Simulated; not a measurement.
Species: Mn, charge 0, sextet.

Wanted: first ionisation energy (Mn+ (septet) against Mn (sextet)), in eV. Radicals and triplets start from unrestricted determinants; spin-orbit coupling is neglected. The -DK rows use spin-free X2C, correlate 3s3p of the metal (1s2s2p frozen) and give its partners the cc-pVXZ-DK valence sets. CBS(X,Y): correlation extrapolated as X^-3, Hartree-Fock from the larger set. A bracket is a step between two methods taken in the basis named. Functionals run without relativity, which enters their misses. Double hybrids freeze cores in their MP2 part. Open-shell metal atoms are single determinants of the lowest configuration found, not pure terms.

Measured: 7.43 eV (NIST values in pymatgen's periodic table), between the lowest fine-structure levels.

```json
[
 {"level": "HF/cc-pwCVTZ-DK", "program": "unnamed code", "first ionisation energy (eV)": "6.02", "error against that value": "-1.41"},
 {"level": "HF/cc-pwCVQZ-DK", "program": "unnamed code", "first ionisation energy (eV)": "6.02", "error against that value": "-1.41"},
 {"level": "PBE/def2-TZVPD", "program": "unnamed code", "first ionisation energy (eV)": "7.20", "error against that value": "-0.23"},
 {"level": "r2SCAN/def2-TZVPD", "program": "unnamed code", "first ionisation energy (eV)": "6.90", "error against that value": "-0.53"},
 {"level": "CAM-B3LYP/def2-TZVPD", "program": "unnamed code", "first ionisation energy (eV)": "7.49", "error against that value": "0.06"},
 {"level": "wB97M-V/def2-TZVPD", "program": "unnamed code", "first ionisation energy (eV)": "7.49", "error against that value": "0.06"},
 {"level": "B2PLYP/def2-TZVPD", "program": "unnamed code", "first ionisation energy (eV)": "7.27", "error against that value": "-0.16"},
 {"level": "MP2/cc-pwCVQZ-DK", "program": "unnamed code", "first ionisation energy (eV)": "7.15", "error against that value": "-0.28"},
 {"level": "CCSD/CBS(cc-pwCVTZ-DK,cc-pwCVQZ-DK)", "program": "unnamed code", "first ionisation energy (eV)": "7.28", "error against that value": "-0.15"},
 {"level": "CCSD(T)/cc-pwCVTZ-DK", "program": "unnamed code", "first ionisation energy (eV)": "7.33", "error against that value": "-0.10"},
 {"level": "CCSD(T)/CBS(cc-pwCVTZ-DK,cc-pwCVQZ-DK)", "program": "unnamed code", "first ionisation energy (eV)": "7.42", "error against that value": "-0.01"},
 {"level": "CCSDT(Q)/cc-pwCVTZ-DK", "program": "unnamed code", "first ionisation energy (eV)": "7.34", "error against that value": "-0.09"},
 {"level": "CCSD(T)/CBS(cc-pwCVTZ-DK,cc-pwCVQZ-DK) + [CCSDT(Q) - CCSD(T)]/cc-pwCVTZ-DK", "program": "unnamed code", "first ionisation energy (eV)": "7.44", "error against that value": "0.01"}
]
```

The program is an electronic-structure code.
